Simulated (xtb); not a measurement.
xtb input:

```bash
xtb mol.xyz --gfn 1 --sp --chrg 0 --uhf 0
```
mol.xyz:
```
8

C     -0.93142677    -0.09091136     0.00145351
O     -0.72481975    -1.27177619    -0.01909734
O      0.00102861     0.86771547     0.01461126
H     -1.92588670     0.37448781     0.01247871
C      1.36673924     0.41140192     0.00254944
H      1.97490570     1.31077974     0.01574845
H      1.56756136    -0.20280897     0.87923757
H      1.56187403    -0.17291625    -0.89559380
```

Task: Which total energy does the run end on?

Result: -15.78360 Eh (GFN1-xTB).
